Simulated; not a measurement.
Input file:

```yaml
crystal:
  periodic: [false, false, false]
  atoms:
    - {symbol: Ga, position_ang: [0.000000, 0.000000, 0.000000]}
    - {symbol: Br, position_ang: [0.000000, 0.000000, 2.532600]}
basis:
  gaussian: {orbitals: def2-SVPD}
total_charge: 1
magnetization: {spin_polarized: false, initial_magnetization: 5}
correlation: {method: ccsd, electrons: outside_noble_gas, diis_vectors: 2}
accuracy: high
scf: {lower_state_search: full}
```

```sh
$ dft run in.yaml --threads 1 --pin off --events-out ev --progress --plain --max-ram 2393MiB
```

The program prints:

```
1289 factors; integrals over basis functions are off by at most 4.8e-9 eV
mean field evaluation 1: about -122299.8580 eV, gradient 1.2e1 eV
mean field evaluation 2: about -122299.8922 eV, gradient 1.2e1 eV
mean field evaluation 4: about -122301.6991 eV, gradient 2.0e0 eV
mean field evaluation 8: about -122301.7357 eV, gradient 2.6e-1 eV
mean field evaluation 16: about -122299.8580 eV, gradient 1.2e1 eV
mean field evaluation 32: about -122300.8210 eV, gradient 2.7e-8 eV
mean field evaluation 64: about -122301.6065 eV, gradient 1.4e0 eV
mean field evaluation 96: about -122278.9574 eV, gradient 1.3e2 eV
mean field evaluation 128: about -122300.3238 eV, gradient 8.4e-6 eV
mean field evaluation 160: about -122300.3238 eV, gradient 3.5e-3 eV
...
mean field -122301.73601337 eV, -4494.5058993974 hartree, gradient 3.3e-8 eV, S^2 8.750000; 19 other end points of the search recorded, 0 dependent functions left out
...
determinant -122301.73601337 eV, -4494.5058993974 hartree, with singles and doubles -122304.98547304 eV, -4494.6253148375 hartree
determinant -122300.82096971 eV, -4494.4722721629 hartree, with singles and doubles -122304.01663691 eV, -4494.5897107667 hartree
determinant -122300.32380704 eV, -4494.4540017719 hartree, with singles and doubles -122303.63935884 eV, -4494.5758460530 hartree
determinant -122299.70537116 eV, -4494.4312746723 hartree, with singles and doubles -122302.92009086 eV, -4494.5494134424 hartree
determinant -122299.53879692 eV, -4494.4251531819 hartree, with singles and doubles -122302.74921259 eV, -4494.5431337817 hartree
28 core orbitals not correlated, not the lowest: weight in the atoms' cores, before any rotation towards them, 0.968 or more for the frozen orbitals, at most 0.031 for the correlated occupied ones
reference -122301.73601337 eV, -4494.5058993974 hartree; 7, 2 occupied and 44, 49 virtual orbitals, 1289 factors
second order -2.62203324 eV of doubles, -0.07840156 eV of singles
...
cycle  21  -3.26163199 eV  change   -6.7e-9 eV  update   4.4e-8
cycle  22  -3.26163200 eV  change   -1.4e-8 eV  update   3.3e-8
cycle  23  -3.26163202 eV  change   -2.0e-8 eV  update   2.6e-8
cycle  24  -3.26163203 eV  change   -4.7e-9 eV  update   2.1e-8
cycle  25  -3.26163209 eV  change   -5.9e-8 eV  update   4.8e-8
cycle  26  -3.26163210 eV  change   -1.7e-8 eV  update   1.9e-8
cycle  27  -3.26163211 eV  change   -5.3e-9 eV  update   8.9e-9
cycle  28  -3.26163211 eV  change   -2.0e-9 eV  update   4.7e-9
cycle  29  -3.26163211 eV  change  -6.2e-10 eV  update   1.9e-9
cycle  30  -3.26163211 eV  change  -2.1e-11 eV  update  6.7e-10
Total energy: -122304.99764548 eV, -4494.6257621666 hartree
```

Ran on 1 thread of AMD EPYC 7B13, shared host: 39 s wall, 0.36 GiB peak host memory.
